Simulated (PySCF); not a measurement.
Bonds broken one at a time in the series allyl-X. Isolated molecules, 0 K electronic values unless said otherwise. One relaxed conformer stands for each flexible species; it need not be the lowest. Strings in code marks are SMILES.

B3LYP has the VWN-RPA correlation part, as in Gaussian. 

A: radical fragment (`[C]#C`)
B: radical fragment (`[CH]=O`)
C: radical fragment (`[CH2]O`)
D: radical fragment (`[SeH]`)
E: radical fragment (`C=CC[S]` (C–C–C–S torsion 119°))
F: radical fragment (`[CH2]C#N`)

Q: Rank these by highest occupied spin orbital (lowest first), as B3LYP-D3(BJ)/def2-TZVP // PBE0-D4/def2-TZVP run with PySCF gives it.

A: A (-8.36 eV), F (-7.44 eV), D (-6.77 eV), E (-6.45 eV), B (-6.14 eV), C (-4.90 eV)
